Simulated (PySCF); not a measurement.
**Unknown: peak-picked proton spectrum**

Formula C5H7N. The spectrum was simulated from the full spin Hamiltonian at 500 MHz with 1.2 Hz Lorentzian lines, from shifts rounded to 0.01 ppm and J to 0.1 Hz, couplings under 1 Hz left out.

Maxima in Hz from TMS (height), grouped by integral:
2H: 3422.3 (20), 3420.1 (28), 3417.8 (21)
2H: 3207.2 (21), 3205.0 (28), 3202.7 (20)
3H: 1750.0 (100)

Theory: GIAO HF/pcSseg-2 shieldings, geometry from PBE0-D3(BJ)/def2-SVP, J: B3LYP/pcJ-1 (spin–dipole term only in couplings to heteroatoms), in PySCF (no relativistic terms, a single conformation, averaged over atoms made equivalent by symmetry, fast rotation or ring inversion, no solvent model).

Chemical shifts δ = σref − σ; $^{1}$H against TMS, all at this level.

Problem. Analyse the multiplets.

Solution. $^{1}$H NMR (500 MHz, computed): δ 6.84 (m, 2H), 6.41 (m, 2H), 3.50 (s, 3H). These are first-order names from the parameters used; overlap and second-order distortion can hide them in the list.

Problem. What is the compound?

Solution. `Cn1cccc1`.

Numbering as in the mapped SMILES `[CH3:1][n:2]1[cH:3][cH:4][cH:5][cH:6]1`; H(Xn) means a hydrogen on atom n.

δ 6.84: H(C3)/H(C6), hydrogen on an aromatic CH next to a ring nitrogen, coupled to H(C4)/H(C5) (3.2 Hz), H(C4)/H(C5) (1.4 Hz). δ 6.41: H(C4)/H(C5), hydrogen on an aromatic CH, coupled to H(C3)/H(C6) (3.2 Hz), H(C3)/H(C6) (1.4 Hz). δ 3.50: H(C1), hydrogen on a methyl carbon bonded to N.

The data come from this structure; uniqueness wasn't tested.

Multiplet labels drop couplings under 1 Hz and merge nearly equal ones. Couplings among chemically equivalent protons are left out too, so labels in AA′BB′ or AA′XX′ sets are apparent multiplicities. Unscaled 3J(H,H) at this level run about 10 % above measured values.

Wall times with 13 atoms in the input: HF/pcSseg-2 NMR shielding, 20 s; B3LYP/pcJ-1 indirect spin-spin coupling, 22 s. They ran on one thread of AMD EPYC 7B13. The times give a sense of scale, and aren't a controlled comparison. The hosts were shared with other jobs, which can slow a run.
